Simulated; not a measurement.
Computed with an electronic-structure code on PBE0-D4/def2-TZVP structures; ΔE is electronic, products minus reactants. CCSD(T)/CBS is the MP2 limit (def2-TZVPP, def2-QZVPP) plus CCSD(T) − MP2 in def2-TZVPP, frozen cores. This one scheme is used for every species. Double bonds are as drawn, so ΔE can hold a change between cis and trans. Functionals use def2-TZVPP. Each species was taken in one conformer, which may not be the lowest.

Consider the substitution at a C–C bond: `C/C(F)=C/CF` + NH₃ → `C/C(F)=C/N` + fluoromethane.

`C/C(F)=C/CF`:

Z-matrix (Å, degrees):
```
C
C 1 1.479
H 1 1.093 2 110.1
H 1 1.093 2 110.4 3 118.5
H 1 1.089 2 110.7 3 -120.6
F 2 1.346 1 111.9 3 -59.0
C 2 1.325 1 128.2 3 121.4
C 7 1.483 2 124.7 1 -179.9
H 7 1.084 2 117.5 1 -0.3
F 8 1.391 7 110.1 2 119.5
H 8 1.091 7 111.5 2 -0.4
H 8 1.095 7 111.2 2 -122.5
```

NH₃:

Cartesian coordinates in Å:
```
N -0.139 -0.219 -0.111
H -0.760 0.409 0.385
H 0.570 -0.518 0.548
H 0.329 0.327 -0.823
```

`C/C(F)=C/N`:

Z-matrix (Å, degrees):
```
C
C 1 1.477
H 1 1.095 2 111.3
H 1 1.090 2 110.1 3 -120.1
H 1 1.094 2 111.1 3 119.7
F 2 1.362 1 113.4 3 -60.7
C 2 1.328 1 128.8 3 118.2
N 7 1.390 2 125.2 1 -174.5
H 7 1.083 2 118.3 1 0.8
H 8 1.009 7 113.4 2 -16.2
H 8 1.008 7 114.1 2 -145.1
```

`CF`:

```xyz
5

C    -0.014   -0.052   -0.028
F     0.311    1.125    0.606
H     0.469   -0.076   -1.007
H    -1.099   -0.105   -0.149
H     0.333   -0.892    0.578
```

```tsv
species	B2PLYP energy (Eh)
`C/C(F)=C/CF`	-355.59540
NH₃	-56.53655
`C/C(F)=C/N`	-272.41140
`CF`	-139.70948
```

Question: Work out ΔE.

Answer: ΔE = (-272.41140) + (-139.70948) − (-355.59540) − (-56.53655) = 0.01107 Eh = +29.1 kJ/mol. CCSD(T)/CBS gives +33.8 kJ/mol.

Largest T1 diagnostic among the species: 0.012.

In def2-TZVPP, CCSD(T) changes the Hartree–Fock value by +5.3 kJ/mol (the triples alone add +0.4 kJ/mol) and MP2 changes it by +6.1 kJ/mol.

Wall-clock times of runs on species here (4 to 12 atoms): PBE0-D4/def2-TZVPP single point (4 runs), 0.46 to 3 s each on 2 to 4 threads; CCSD(T)/def2-QZVPP single point (2 runs), 10 to 16 s each on 2 threads; PBE0-D4/def2-TZVP relaxation (4 runs), 2.4 to 36 s each on 2 to 4 threads; CCSD(T)/def2-TZVPP single point (4 runs), 1.5 s to 5.3 min each on 2 to 4 threads. They ran on various AMD EPYC, Arm Neoverse and Intel Xeon processors (where recorded). Some hosts were shared, and the program was a development build.
